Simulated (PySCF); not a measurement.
**Si2NH7 (SMILES [SiH3]N[SiH3]) at BLYP/6-31G(d) (spherical functions)**

Aim: the energy change on altering one bond length of Si2NH7 at BLYP/6-31G* (spherical functions), from 2 runs. The job is set up through a Python script.

The calculation is run with PySCF 2.14.0.

1 further run of the same task is left out (set aside as unsound or not needed).

## Step 1: The system as given

The species is Si2NH7 (10 atoms), meant as a singlet with charge 0. SMILES: `[SiH3]N[SiH3]`. The shape is that of a PBE0-D4/def2-TZVP optimisation.

Bond lengths: Si1–N2 1.726 Å, N2–Si3 1.726 Å, Si1–H4 1.484 Å, Si1–H5 1.490 Å, Si1–H6 1.488 Å, N2–H7 1.011 Å, Si3–H8 1.484 Å, Si3–H9 1.488 Å, Si3–H10 1.490 Å. Some angles: Si1–N2–Si3 128.9°, Si1–N2–H7 115.5°, Si3–N2–H7 115.5°, N2–Si1–H4 107.4°, N2–Si1–H5 112.6°, N2–Si1–H6 110.9°, N2–Si3–H8 107.4°, N2–Si3–H9 110.9°, N2–Si3–H10 112.6°, H4–Si1–H5 109.0°.

## Step 2: The energy at BLYP/6-31G(d) (spherical functions)

File calc.py:

```python
from pyscf import gto, dft

mol = gto.M(
    atom=[
    ('Si', (-1.042800, 0.758390, -0.879990)),
    ('N', (0.119990, 0.500410, 0.368670)),
    ('Si', (0.995830, -0.935260, 0.755390)),
    ('H', (-1.373610, -0.567260, -1.458240)),
    ('H', (-0.532280, 1.645360, -1.962590)),
    ('H', (-2.274280, 1.393560, -0.336440)),
    ('H', (0.361990, 1.317290, 0.912940)),
    ('H', (0.403090, -2.042290, -0.034740)),
    ('H', (0.897240, -1.243020, 2.208320)),
    ('H', (2.444830, -0.827180, 0.426680)),
],
    basis='6-31g*',
    spin=0,
    verbose=3,
    max_memory=1860,
)

mf = dft.RKS(mol)
mf.xc = 'blyp'
mf.grids.level = 5
mf.conv_tol = 1e-10
mf.kernel()
if not mf.converged:
    mf = mf.newton().run(mf.mo_coeff, mf.mo_occ)

e_tot = mf.e_tot
print('Final energy', e_tot)
```

On the command line:

```console
$ OMP_NUM_THREADS=1 python calc.py
```

The program printed:

```text
converged SCF energy = -637.876007400871
Final energy -637.876007400871
```

Wall time 32 s (1 thread of Intel Xeon at 2.50GHz (Skylake/Cascade Lake), shared host); peak memory 0.34 GiB.

## Step 3: The distorted shape at the same level

File run.py:

```python
from pyscf import gto, dft

mol = gto.M(
    atom=[
    ('Si', (-0.924489, 1.127710, -2.623546)),
    ('N', (0.238301, 0.869730, -1.374886)),
    ('Si', (1.114141, -0.565940, -0.988166)),
    ('H', (-1.255299, -0.197940, -3.201796)),
    ('H', (-0.413969, 2.014680, -3.706146)),
    ('H', (-2.155969, 1.762880, -2.079996)),
    ('H', (0.480301, 1.686610, -0.830616)),
    ('H', (0.521401, -1.672970, -1.778296)),
    ('H', (0.897240, -1.243020, 2.208320)),
    ('H', (2.563141, -0.457860, -1.316876)),
],
    spin=0,
    basis='6-31g*',
    verbose=3,
    max_memory=1860,
)

mf = dft.RKS(mol, xc='blyp')
mf.grids.level = 5
mf.conv_tol = 1e-10
mf.kernel()
if not mf.converged:
    mf = mf.newton().run(mf.mo_coeff, mf.mo_occ)

e_final = mf.e_tot
print('E(%s) = %.9f' % ('BLYP', e_final))
```

On the command line:

```console
$ OMP_NUM_THREADS=1 python run.py
```

The program printed:

```text
converged SCF energy = -637.734656549067
E(BLYP) = -637.734656549
```

Run time: 51 s. Hardware: 1 thread of Intel Xeon at 2.50GHz (Skylake/Cascade Lake), shared host; peak memory 0.34 GiB.

## Step 4: Results

At BLYP/6-31G* (spherical functions):

```
                                                          quantity          value
                                         first shape: total energy  -637.87601 Eh
                                        first shape: dipole moment         0.93 D
                                          first shape: HOMO energy       -5.75 eV
                                          first shape: LUMO energy       -0.30 eV
                                        first shape: HOMO–LUMO gap        5.45 eV
                                     distorted shape: total energy  -637.73466 Eh
                                    distorted shape: dipole moment         3.25 D
                                      distorted shape: HOMO energy       -4.90 eV
                                      distorted shape: LUMO energy       -3.54 eV
                                    distorted shape: HOMO–LUMO gap        1.36 eV
energy change with the Si3–H9 bond stretched from 1.488 to 3.275 Å       3.846 eV
```

What this shows: One bond (distorted shape) is far stretched, which a spin-restricted single reference describes badly; a broken-symmetry solution may lie lower. With the Si3–H9 bond stretched from 1.488 to 3.275 Å the energy rises by 3.85 eV (371 kJ/mol). The first shape isn't relaxed at this level, so the change isn't measured from a minimum. A restricted reference can't describe the breaking bond well at this length.
